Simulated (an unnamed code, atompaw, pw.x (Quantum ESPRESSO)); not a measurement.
# Pa (Z = 91): does the PAW (atompaw) potential hold in the solid?

protactinium (Pa), PAW, made with atompaw 4.2.0.5 (PBEsol, scalar-relativistic). Core [Xe] 4f14 5d10, reference 5f2 6s2 6p6 6d1 7s2 7p0. Waves: 6s (bound): rc 2.20 bohr; 7s (bound): rc 3.00 bohr; 6p (bound): rc 2.95 bohr; 7p (bound, empty): rc 3.00 bohr; 6d (bound): rc 3.00 bohr; 6d channel at 4.75 Ry: rc 3.00 bohr; 5f (bound): rc 2.20 bohr; 5f channel at 1.55 Ry: rc 3.00 bohr. Local part: troulliermartins scheme with l = 4 at 0 Ry, radius 2.55 bohr. Core correction: smooth core density matched at 1.55 bohr. Augmentation charge: sinc compensation charge, radius 2.30 bohr; PAW radius 3.00 bohr; waves and projectors: custom polynom2 7 10 vanderbiltortho.

Atomic tests: cutoffs needed: 25 Ry and 60 Ry (the cutoffs (Ry, on a coarse ladder) from which the occupation-weighted sum of valence levels, in a spherical-Bessel basis at the reference potential, stays within 10 and 1 mRy of its value at 400 Ry); ghost test: no extra level below or beside the all-electron valence levels (s, p, d, f tested) (spherical-Bessel basis up to 400 Ry, 20 bohr box); lowest eigenvalue of the overlap operator: 0.33 (s channel).

Crystal test: fcc Pa in pw.x 7.5, no spin, 12³ k-points, Fermi–Dirac smearing 0.01 Ry, cutoffs 75/750 Ry. The reference is all-electron LAPW (unnamed code) with the same functional, mesh and smearing; V0 and B0 come from Birch–Murnaghan fits to the pressures at five volumes. Errors are pseudo minus all-electron; Δ is the rms difference of the E(V) curves that follow from these fits, minima aligned, over ±6 % about the mean V0. Mesh and smearing are coarse, so the numbers serve the comparison and aren't converged zero-temperature values; the lattice is a test structure that the element need not adopt.

```json
{"V (Å³/atom)": "23.947", "P all-electron (GPa)": "0.49", "P pseudo (GPa)": "1.99"}
{"V (Å³/atom)": "24.577", "P all-electron (GPa)": "-2.16", "P pseudo (GPa)": "-0.82"}
{"V (Å³/atom)": "25.207", "P all-electron (GPa)": "-4.48", "P pseudo (GPa)": "-3.24"}
{"V (Å³/atom)": "25.837", "P all-electron (GPa)": "-6.50", "P pseudo (GPa)": "-5.40"}
{"V (Å³/atom)": "26.467", "P all-electron (GPa)": "-8.28", "P pseudo (GPa)": "-7.28"}
```

All-electron: a0 = 4.582 Å (V0 = 24.06 Å³/atom), B0 = 105.5 GPa.

Pseudopotential: mean pressure error (GPa): +1.23; a0 (Å): 4.603; a0 error (%): +0.45; B0 error (%): -0.4; Δ (meV/atom): 7.6. The logarithmic derivative shows an extra or strongly shifted pseudo pole above the reference energy (s near 0.74 Ry).

Q: At the middle volume, how do free energy and pressure move when the wave cutoff is lowered (ecutrho held at 750 Ry)?

A:

| cutoff (Ry) | shift of F (meV/atom) | shift of P (GPa) |
| --- | --- | --- |
| 34 | +34.7 | -0.17 |
| 60 | +7.4 | -0.17 |

The run at the middle volume (72 k-points, 32 iterations) took about 2.9 min on one core of a shared host (AMD EPYC 9R14, 96 threads, 740 GiB, load 27).
